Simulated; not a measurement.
Reactions of C4H9FO, SMILES `CCOCCF`.

Program: an electronic-structure code. Geometries: PBE0-D4/def2-TZVP. ΔE: electronic, gas phase. CCSD(T)/CBS is the MP2 limit (def2-TZVPP, def2-QZVPP) plus CCSD(T) − MP2 in def2-TZVPP, frozen cores. This one scheme is used for every species, atoms too. For atomizations the MP2-based limit and the directly extrapolated one differ by several kJ/mol either way, and by 10 to 25 for some Ge, Se and Sn compounds, so smaller differences from it don't rank the levels. No spin–orbit coupling; open shells (•) take unrestricted orbitals. Spin–orbit coupling would lower the free atoms: a little for C, F, O. Each species was taken in one conformer, which may not be the lowest.

Q: Order these by ΔE at CCSD(T)/CBS, lowest first. (Estimate.)
A. `CCOCCF` → `CCOCF` + `[CH2]` (triplet)
B. `CCOCCF` + tert-butanol → `COC(C)(C)C` + `COCCF`
C. `CCOCCF` → `COCCF` + `[CH2]` (triplet)
D. `CCOCCF` + `OCF` → `FCCOCF` + ethanol
E. `CCOCCF` + H–F → `FCCOCF` + CH₄
F. `CCOCCF` → `[CH2]COCC`• + F•
G. `CCOCCF` → 4 C• + F• + 9 H• + O•
H. `CCOCCF` → `CCCOCF`

A: H (-6.2 kcal/mol), D (+0.8 kcal/mol), E (+3.1 kcal/mol), B (+15.6 kcal/mol), A (+97.0 kcal/mol), C (+107.5 kcal/mol), F (+118.4 kcal/mol), G (+1399.2 kcal/mol).

Largest T1 diagnostic: 0.011, for `FCCOCF`.

Wall times of runs on species here: PBE0-D4/def2-TZVP vibrational analysis (9 runs), 1.2 s to 2.9 min each. They ran on 2 to 8 threads of various AMD EPYC, Arm Neoverse and Intel Xeon processors (where recorded). Some shared hosts; development build.
